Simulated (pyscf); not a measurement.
Optimised with ωB97X-D3(BJ)/def2-SVP in PySCF.

Task: Estimate the classical barrier height and the reaction energy of [H₂B–NH]• (SMILES B[NH]) + H₂ (SMILES [H][H]) → H₂B–NH₂ (SMILES BN) + H• (SMILES [H]) at ωB97M-D3(BJ)/def2-TZVP. The step runs on the doublet surface, breaks H–H and forms H–N; take the separated reactants as zero.

Result: ΔE‡ = 8.2 kcal/mol, ΔE = -12.6 kcal/mol. Zero-point energy shifts the barrier by +2.2 kcal/mol. It is a hydrogen abstraction, with an imaginary mode of 1109i cm⁻¹. [H₂B–NH]• lies 8.3 kcal/mol over its isomer [HB–NH₂]• (electronic energy, ωB97M-D3(BJ)/def2-TZVP). This is the saddle that the search found; another between the same sides may lie lower. The angle at the transferred H is 177°.
